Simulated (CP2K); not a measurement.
# CH7BSi (SMILES CB[SiH3]) at AM1

Aim: the vertical singlet–triplet gap of CH7BSi at AM1, from 2 runs. 

The results are computed with CP2K 2026.2.

4 further runs of the same task are left out: 4 set aside as unsound or not needed.

## (1) The molecule

CH7BSi: 10 atoms, total charge 0, spin state singlet. SMILES: `CB[SiH3]`. The coordinates come from a PBE0-D4/def2-TZVP relaxation.

Bond lengths: C1–B2 1.550 Å, B2–Si3 2.018 Å, C1–H4 1.106 Å, C1–H5 1.092 Å, C1–H6 1.091 Å, B2–H7 1.201 Å, Si3–H8 1.491 Å, Si3–H9 1.491 Å, Si3–H10 1.494 Å. Some angles: C1–B2–Si3 124.4°, C1–B2–H7 118.6°, Si3–B2–H7 117.0°, B2–C1–H4 102.7°, B2–C1–H5 114.9°, B2–C1–H6 116.1°, B2–Si3–H8 111.7°, B2–Si3–H9 114.0°, B2–Si3–H10 107.9°, H4–C1–H5 105.3°.

## (2) A single-point energy at AM1

run.inp reads:

```
&FORCE_EVAL
 METHOD Quickstep
 &DFT
  CHARGE 0
  MULTIPLICITY 1
  &QS
   METHOD AM1
   EPS_DEFAULT 1.0E-10
   &SE
    &COULOMB
     CUTOFF [angstrom] 50
     RC_RANGE [angstrom] 0
    &END
    &EXCHANGE
     CUTOFF [angstrom] 50
     RC_RANGE [angstrom] 0
    &END
   &END
  &END
  &POISSON
   PERIODIC NONE
   POISSON_SOLVER ANALYTIC
  &END
  &SCF
   SCF_GUESS ATOMIC
   EPS_SCF 1.0E-07
   MAX_SCF 150
   ADDED_MOS 4
   &DIAGONALIZATION
    ALGORITHM STANDARD
   &END
   &MIXING
    METHOD DIRECT_P_MIXING
    ALPHA 0.4
   &END
  &END
  # extra output
  &PRINT
   &MOMENTS
    PERIODIC F
    REFERENCE COM
    MAX_MOMENT 1
   &END
   &MO ON
    ENERGIES T
    OCCUPATION_NUMBERS T
    NDIGITS 6
    &EACH
     QS_SCF 0
    &END
    ADD_LAST NUMERIC
   &END
   &HIRSHFELD OFF
   &END
  &END
 &END
 &SUBSYS
  &CELL
   ABC [angstrom] 14.4 14.1 14
   PERIODIC NONE
  &END
  &COORD
   UNIT bohr
   C     -2.0558331     1.8424830    -1.0901830
   B      0.2116493     0.0005669    -1.3037221
   Si     1.9163713    -1.6688171     1.6720297
   H     -3.7008396     0.5810908    -1.3534219
   H     -2.1881139     3.2355891    -2.6078221
   H     -2.3217175     2.7478508     0.7434183
   H      0.9766105    -0.5446191    -3.3707045
   H      2.1811219    -4.4486043     1.2954073
   H      0.6139720    -1.2362588     4.1322641
   H      4.5234374    -0.6062241     1.8884033
  &END
  &TOPOLOGY
   &CENTER_COORDINATES
   &END
  &END
 &END
&END

&GLOBAL
 PROJECT_NAME run
 RUN_TYPE ENERGY
 PRINT_LEVEL MEDIUM
&END
```

The run is started by

```bash
$ OMP_NUM_THREADS=1 cp2k.psmp -i run.inp -o run.out
```

Log:

```text
CP2K| version string:                                       CP2K version 2026.2
[...]
 GLOBAL| Method name                                                        CP2K
[...]
 GLOBAL| Run type                                                         ENERGY
[...]
                             - Atoms:                                         10
[...]
                             - Spherical basis functions:                     19
[...]
 Number of electrons:                                                         18
[...]
     1 P_Mix/Diag. 0.40E+00    0.0     0.84202251        -9.0868316535 -9.09E+00
[...]
    22 DIIS/Diag.  0.88E-07    0.0     0.00000009       -13.8342480575 -2.13E-14
  *** SCF run converged in    22 steps ***
  Core-core repulsion energy [eV]:                            783.13450088202899
  Core Hamiltonian energy [eV]:                              -533.78831160013453
  Two-electron integral energy [eV]:                        -1251.59044708382294
  Electronic energy [eV]:                                   -1159.58353514204623
  Total energy [eV]:                                         -376.44903426001707
  Atomic reference energy [eV]:                               377.12051921201208
  Heat of formation [kcal/mol]:                                15.48481208074075
[...]
 SE_DIPOLE| Moment [Debye]          0.75470793      -0.37128957       0.26500231
 SE_DIPOLE| Derivative [a.u.]       0.00000000       0.00000000       0.00000000
 ENERGY| Total FORCE_EVAL ( QS ) energy [hartree]            -13.834248057520810
[...]
```

Wall time 0.22 s (1 thread of Arm Neoverse V2, shared host).

## (3) The triplet, same level

run.inp reads:

```
&GLOBAL
   PROJECT run
   RUN_TYPE ENERGY
   PRINT_LEVEL MEDIUM
&END

&FORCE_EVAL
   METHOD QUICKSTEP
   &DFT
      CHARGE 0
      MULTIPLICITY 3
      LSD T
      ! Quickstep
      &QS
         METHOD AM1
         EPS_DEFAULT 1.0E-10
         &SE
            &COULOMB
               CUTOFF [angstrom] 50
               RC_RANGE [angstrom] 0
            &END
            &EXCHANGE
               CUTOFF [angstrom] 50
               RC_RANGE [angstrom] 0
            &END
         &END
      &END
      &POISSON
         PERIODIC NONE
         POISSON_SOLVER ANALYTIC
      &END
      &SCF
         SCF_GUESS ATOMIC
         EPS_SCF 1.0E-07
         MAX_SCF 150
         ADDED_MOS 4
         &DIAGONALIZATION
            ALGORITHM STANDARD
         &END
         &MIXING
            METHOD DIRECT_P_MIXING
            ALPHA 0.4
         &END
      &END
      ! extra output
      &PRINT
         &MOMENTS
            PERIODIC F
            REFERENCE COM
            MAX_MOMENT 1
         &END
         &MO ON
            ENERGIES T
            OCCUPATION_NUMBERS T
            NDIGITS 6
            &EACH
               QS_SCF 0
            &END
            ADD_LAST NUMERIC
         &END
         &HIRSHFELD OFF
         &END
      &END
   &END
   &SUBSYS
      ! box in angstrom
      &CELL
         ABC [angstrom] 14.4 14.1 14
         PERIODIC NONE
      &END
      &COORD
         UNIT bohr
         C     -2.0558331     1.8424830    -1.0901830
         B      0.2116493     0.0005669    -1.3037221
         Si     1.9163713    -1.6688171     1.6720297
         H     -3.7008396     0.5810908    -1.3534219
         H     -2.1881139     3.2355891    -2.6078221
         H     -2.3217175     2.7478508     0.7434183
         H      0.9766105    -0.5446191    -3.3707045
         H      2.1811219    -4.4486043     1.2954073
         H      0.6139720    -1.2362588     4.1322641
         H      4.5234374    -0.6062241     1.8884033
      &END
      &TOPOLOGY
         &CENTER_COORDINATES
         &END
      &END
   &END
&END
```

The run is started by

```bash
$ OMP_NUM_THREADS=1 cp2k.psmp run.inp > run.out
```

Log:

```text
CP2K| version string:                                       CP2K version 2026.2
[...]
 GLOBAL| Method name                                                        CP2K
[...]
 GLOBAL| Run type                                                         ENERGY
[...]
                             - Atoms:                                         10
[...]
                             - Spherical basis functions:                     19
[...]
 Number of electrons:                                                         10
[...]
     1 P_Mix/Diag. 0.40E+00    0.0     0.58300015        -9.0868316535 -9.09E+00
[...]
    49 DIIS/Diag.  0.80E-07    0.0     0.00000010       -13.7136021301 -1.28E-13
  *** SCF run converged in    49 steps ***
  Core-core repulsion energy [eV]:                            783.13450088202899
  Core Hamiltonian energy [eV]:                              -532.29456720804683
  Two-electron integral energy [eV]:                        -1248.01205058263281
  Electronic energy [eV]:                                   -1156.30059249936312
  Total energy [eV]:                                         -373.16609161733419
  Atomic reference energy [eV]:                               377.12051921201208
  Heat of formation [kcal/mol]:                                91.19127391991863
[...]
 SE_DIPOLE| Moment [Debye]          0.94605201      -0.67111653       0.89449995
 SE_DIPOLE| Derivative [a.u.]       0.00000000       0.00000000       0.00000000
 ENERGY| Total FORCE_EVAL ( QS ) energy [hartree]            -13.713602130066743
[...]
```

Run time: 0.3 s. Hardware: 1 thread of Arm Neoverse V2, shared host.

## (4) Results

At AM1:

| quantity | value |
| --- | --- |
| singlet: total energy | -13.83425 Eh |
| singlet: dipole moment | 0.88 D |
| singlet: HOMO energy | -10.07 eV |
| singlet: LUMO energy | 0.83 eV |
| singlet: HOMO–LUMO gap | 10.90 eV |
| singlet: heat of formation | 15.5 kcal/mol |
| triplet: total energy | -13.71360 Eh |
| triplet: dipole moment | 1.46 D |
| triplet: HOMO energy (highest over α and β) | -7.06 eV |
| triplet: LUMO energy (lowest over α and β) | -2.33 eV |
| triplet: heat of formation | 91.2 kcal/mol |
| vertical energy of the triplet above the singlet | 3.283 eV |

In words: At this shape the triplet lies 3.28 eV (317 kJ/mol) above the singlet.
